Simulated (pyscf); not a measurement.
Four-centre exchange: O=V(F)(F)–F (SMILES [O]=[V]([F])([F])[F]) + H₂ (SMILES [H][H]) → O=VH(F)–F (SMILES [O]=[VH]([F])[F]) + HF (SMILES F)

Gas phase, singlet surface, charge 0. Bonds broken: V2–F3, H6–H7. Bonds formed: V2–H6, F3–H7. PySCF, gas phase, ωB97X-D3(BJ)/def2-SVP geometries.

Transition state (Å):

```xyz
7

O      0.3231     0.2302     1.3374
V     -0.6522    -0.1283     0.2285
F      0.4505    -1.1992    -1.0515
F     -1.8911     1.0413     0.2481
F     -1.4584    -1.5838     0.6116
H      0.0124     0.8319    -1.1203
H      0.3955    -0.0875    -1.3413
```

One imaginary mode, 966i cm⁻¹; descent along it reached the two sides named.

```tsv
bond	change	reactant side (Å)	saddle	product side
V2–F3	breaks	1.704	2.000	2.443
H6–H7	breaks	0.760	1.020	2.8
V2–H6	forms	3.1	1.784	1.593
F3–H7	forms	2.7	1.150	0.931
```

Electronic energies relative to the separated reactants (kcal/mol):

```tsv
level	barrier	reaction energy	reverse barrier
ωB97X-D3(BJ)/def2-TZVP	37.8	+30.3	7.4
PBE/def2-TZVP	34.2	+34.7	-0.5
r²SCAN/def2-TZVP	35.6	+36.6	-1.0
B3LYP-D3(BJ)/def2-TZVP	37.6	+31.7	5.9
PBE0-D3(BJ)/def2-TZVP	35.2	+30.2	5.0
M06-2X/def2-TZVP	37.3	+27.5	9.8
ωB97M-D3(BJ)/def2-TZVP	37.2	+28.0	9.2
```

With ωB97M-D3(BJ)/def2-TZVP energies and thermal terms (ideal gas, 1 atm, RRHO with modes under 100 cm⁻¹ raised to 100, one conformer, R ln 2 for chiral ones without a mode under 150 cm⁻¹), in kcal/mol:

```json
[
 {"T (K)": "298", "ΔH‡": "38.1", "ΔG‡": "46.1", "ΔH": "+29.8", "ΔG": "+27.3"},
 {"T (K)": "600", "ΔH‡": "37.1", "ΔG‡": "54.6", "ΔH": "+29.3", "ΔG": "+25.0"},
 {"T (K)": "900", "ΔH‡": "36.9", "ΔG‡": "63.4", "ΔH": "+28.9", "ΔG": "+23.0"},
 {"T (K)": "1200", "ΔH‡": "37.0", "ΔG‡": "72.2", "ΔH": "+28.6", "ΔG": "+21.1"}
]
```

At PBE and r²SCAN this geometry, another level's saddle, lies slightly under the separated products. The reverse barriers are counted from those, so a negative one doesn't rule out a barrier from the HF complex on the product side. At the saddle there is also a short H–V contact that neither side keeps. This is the saddle that the search found; another between the same sides may lie lower.
